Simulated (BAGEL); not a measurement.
# UHF/STO-3G (density fitting with qzvpp-jkfit) run of CH4N (methyl amino radical)

Aim: the vertical doublet–quartet gap of CH4N (methyl amino radical) at UHF/STO-3G (density fitting with qzvpp-jkfit), from 2 runs. 

Program for the calculation: BAGEL 1.2.2.

### Step 1. The molecule

The species is CH4N (6 atoms), meant as a doublet with charge 0. SMILES: `C[NH]`. The shape is that of a PBE0-D4/def2-TZVP optimisation.

Bond lengths: C1–N2 1.430 Å, C1–H3 1.101 Å, C1–H4 1.091 Å, C1–H5 1.101 Å, N2–H6 1.025 Å. Angles: C1–N2–H6 106.9°, N2–C1–H3 111.4°, N2–C1–H4 110.8°, N2–C1–H5 111.7°, H3–C1–H4 108.5°, H3–C1–H5 105.6°, H4–C1–H5 108.6°.

### Step 2. The energy at UHF/STO-3G (density fitting with qzvpp-jkfit)

Input file input.json:

```json
{ "bagel" : [

{
  "title" : "molecule",
  "basis" : "sto-3g",
  "df_basis" : "qzvpp-jkfit",
  "angstrom" : true,
  "geometry" : [
    { "atom" : "C", "xyz" : [   -0.068100,   -0.273300,   -0.237300 ] },
    { "atom" : "N", "xyz" : [   -0.284200,    0.423100,    0.992400 ] },
    { "atom" : "H", "xyz" : [   -0.267300,    0.373500,   -1.106000 ] },
    { "atom" : "H", "xyz" : [   -0.712900,   -1.151300,   -0.303700 ] },
    { "atom" : "H", "xyz" : [    0.978900,   -0.597100,   -0.342200 ] },
    { "atom" : "H", "xyz" : [    0.353600,    1.225100,    0.996700 ] }
  ]
},
{ "title" : "uhf", "charge" : 0, "nopen" : 1 },
{ "title" : "print", "file" : "orbitals.molden", "orbitals" : true }

]}
```

Command:

```bash
$ BAGEL_NUM_THREADS=1 BAGEL input.json > input.out
```

Output:

```text
* using 1 threads per process

  ===============================================================
  ===============================================================

  *** Geometry ***

  { "atom" : "C", "xyz" : [     -0.128690,     -0.516462,     -0.448432 ] },
  { "atom" : "N", "xyz" : [     -0.537060,      0.799543,      1.875364 ] },
  { "atom" : "H", "xyz" : [     -0.505124,      0.705813,     -2.090037 ] },
  { "atom" : "H", "xyz" : [     -1.347186,     -2.175642,     -0.573910 ] },
  { "atom" : "H", "xyz" : [      1.849853,     -1.128355,     -0.646664 ] },
  { "atom" : "H", "xyz" : [      0.668207,      2.315103,      1.883490 ] },

  Number of auxiliary basis functions:      224

  Since a DF basis is specified, we compute 2- and 3-index integrals:
    o Being stored without compression. Storage requirement is 0.000 GB

  Number of basis functions:       14
  Number of electrons      :       17

    * METHOD: MOLECULE                             0.03

  *** Open-shell HF ***

  === Nuclear Repulsion ===
    36.2693615840

      * DIIS with orbital gradients will be used.

  === UHF iteration (sto-3g) ===
      0        -93.37749168          0.04535645           0.00
      1        -93.41638364          0.01217222           0.00
      2        -93.42037156          0.00373985           0.00
      3        -93.42092831          0.00123696           0.00
      4        -93.42106474          0.00011976           0.00
      5        -93.42108609          0.00002492           0.00
      6        -93.42109351          0.00000756           0.00
      7        -93.42109657          0.00000249           0.00
      8        -93.42109697          0.00000118           0.00
      9        -93.42109702          0.00000080           0.00
     10        -93.42109703          0.00000025           0.00
     11        -93.42109703          0.00000013           0.00
     12        -93.42109703          0.00000010           0.00
     13        -93.42109703          0.00000006           0.00
     14        -93.42109703          0.00000001           0.00
     15        -93.42109703          0.00000001           0.00
    * SCF iteration converged.

    * S^2 (UHF) is 0.7584

    * Permanent dipole moment:
           (   -0.445836,    -0.150460,     0.520169) a.u.

    * METHOD: UHF                                  0.06

    * METHOD: PRINT                                0.00

  ===============================================================
```

It took 0.26 s on 1 thread of Arm Neoverse V2, shared host.

### Step 3. The quartet at the same level

Input file hf.json:

```json
{ "bagel" : [

{
  "title" : "molecule",
  "basis" : "sto-3g",
  "df_basis" : "qzvpp-jkfit",
  "angstrom" : true,
  "geometry" : [
    { "atom" : "C", "xyz" : [      -0.068100,      -0.273300,      -0.237300 ] },
    { "atom" : "N", "xyz" : [      -0.284200,       0.423100,       0.992400 ] },
    { "atom" : "H", "xyz" : [      -0.267300,       0.373500,      -1.106000 ] },
    { "atom" : "H", "xyz" : [      -0.712900,      -1.151300,      -0.303700 ] },
    { "atom" : "H", "xyz" : [       0.978900,      -0.597100,      -0.342200 ] },
    { "atom" : "H", "xyz" : [       0.353600,       1.225100,       0.996700 ] }
  ]
},

{ "title" : "uhf", "nopen" : 3 },

{ "title" : "print", "file" : "orbitals.molden", "orbitals" : true }

]}
```

Command:

```bash
$ BAGEL_NUM_THREADS=1 BAGEL hf.json > hf.out
```

Output:

```text
* using 1 threads per process

  ===============================================================
  ===============================================================

  *** Geometry ***

  { "atom" : "C", "xyz" : [     -0.128690,     -0.516462,     -0.448432 ] },
  { "atom" : "N", "xyz" : [     -0.537060,      0.799543,      1.875364 ] },
  { "atom" : "H", "xyz" : [     -0.505124,      0.705813,     -2.090037 ] },
  { "atom" : "H", "xyz" : [     -1.347186,     -2.175642,     -0.573910 ] },
  { "atom" : "H", "xyz" : [      1.849853,     -1.128355,     -0.646664 ] },
  { "atom" : "H", "xyz" : [      0.668207,      2.315103,      1.883490 ] },

  Number of auxiliary basis functions:      224

  Since a DF basis is specified, we compute 2- and 3-index integrals:
    o Being stored without compression. Storage requirement is 0.000 GB

  Number of basis functions:       14
  Number of electrons      :       17

    * METHOD: MOLECULE                             0.03

  *** Open-shell HF ***

  === Nuclear Repulsion ===
    36.2693615840

      * DIIS with orbital gradients will be used.

  === UHF iteration (sto-3g) ===
      0        -92.87048132          0.04665893           0.00
      1        -92.93618852          0.01827018           0.00
      2        -92.95840316          0.01118812           0.00
      3        -92.96540455          0.00588056           0.00
      4        -92.96978687          0.00240464           0.00
      5        -92.97046677          0.00155477           0.00
      6        -92.97083499          0.00054823           0.00
      7        -92.97090179          0.00023510           0.00
      8        -92.97092201          0.00013087           0.00
      9        -92.97093493          0.00007749           0.00
     10        -92.97094088          0.00002584           0.00
     11        -92.97094164          0.00000644           0.00
     12        -92.97094169          0.00000248           0.00
     13        -92.97094170          0.00000169           0.00
     14        -92.97094170          0.00000108           0.00
     15        -92.97094170          0.00000020           0.00
     16        -92.97094170          0.00000009           0.00
     17        -92.97094170          0.00000005           0.00
     18        -92.97094170          0.00000002           0.00
     19        -92.97094170          0.00000001           0.00
     20        -92.97094170          0.00000001           0.00
    * SCF iteration converged.

    * S^2 (UHF) is 3.7623

    * Permanent dipole moment:
           (    0.323997,     0.752752,     0.442788) a.u.

    * METHOD: UHF                                  0.08

    * METHOD: PRINT                                0.00

  ===============================================================
```

It took 0.28 s on 1 thread of Arm Neoverse V2, shared host.

### Step 4. Outcome

At UHF/STO-3G (density fitting with qzvpp-jkfit):

```
                                        quantity         value
                           doublet: total energy  -93.42110 Eh
                          doublet: dipole moment        1.78 D
                                   doublet: ⟨S²⟩         0.758
                           quartet: total energy  -92.97094 Eh
                          quartet: dipole moment        2.37 D
                                   quartet: ⟨S²⟩         3.762
vertical energy of the quartet above the doublet     12.249 eV
```

What this shows: At this shape the quartet lies 12.25 eV (1182 kJ/mol) above the doublet. In a minimal basis such a difference can be off by several eV, whatever the method.
